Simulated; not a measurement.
The same path of C4H10N2 (16 atoms, charge 0, multiplicity 1) was run twice with different band settings. The coordinate that changes most is the height of N3 over the plane of its neighbours.

Method: RKS B3LYP/def2-SVP.

Relaxed end points:

```xyz
16
Properties=species:S:1:pos:R:3
C -1.861 -0.538 -0.263
C -0.546 -0.847 -0.271
N 0.065 -1.576 -1.286
C 0.388 -0.421 0.837
C 1.231 0.828 0.474
N 0.493 2.061 0.259
H -2.309 -0.043 0.599
H -2.524 -0.818 -1.088
H -0.449 -1.658 -2.157
H 1.055 -1.409 -1.433
H 1.066 -1.259 1.083
H -0.197 -0.203 1.744
H 1.824 0.616 -0.436
H 1.970 0.997 1.275
H -0.259 1.901 -0.415
H 0.029 2.346 1.123
```

```xyz
16
Properties=species:S:1:pos:R:3
C -1.861 -0.572 -0.251
C -0.531 -0.790 -0.311
N 0.118 -1.274 -1.446
C 0.404 -0.396 0.809
C 1.244 0.867 0.490
N 0.497 2.098 0.295
H -2.310 -0.119 0.634
H -2.527 -0.838 -1.076
H -0.483 -1.680 -2.157
H 0.941 -1.843 -1.273
H 1.093 -1.236 1.026
H -0.181 -0.225 1.727
H 1.840 0.676 -0.418
H 1.967 1.020 1.310
H -0.191 1.972 -0.449
H -0.042 2.320 1.134
```

Common settings: movable images 5; climbing image yes; spring 5.0 eV/Å²; start path through a guess of the saddle point; force threshold 0.03 eV/Å; iteration limit 60; end points relaxed.

| run | optimiser | largest step |
| --- | --- | --- |
| 1 | quadratic models (default) | default |
| 2 | fire | 0.02 Å |

**Question.** What does each run give, and how far can it be trusted?

**Answer.** Run 1: converged after 9 iterations, highest image 0.021 eV above the first end. A vibrational analysis at the climbing image gives one clearly imaginary mode, 375i cm⁻¹: a first-order saddle point.
Run 2: converged after 44 iterations, highest image 0.022 eV above the first end. Another band between the same ends (5 images) ends at a top of the same energy, where a vibrational analysis finds 1 clearly imaginary mode.

Wall-clock times: B3LYP/def2-SVP relaxation (2 runs, 16 atoms), 28 to 63 s each; B3LYP/def2-SVP vibrational analysis, 4.5 min; B3LYP/def2-SVP path search (2 runs, 16 atoms), 3.8 to 13 min each. They ran on 2 threads of Intel Xeon Platinum 8488C (Sapphire Rapids). Launch command: `dft run input.yaml --threads 2 --pin off --max-ram 3072MiB --backend cpu --events-out ev --progress --plain --runs-dir out`. The times give a sense of scale, and aren't a controlled comparison. The hosts were shared, and the program was a development build.
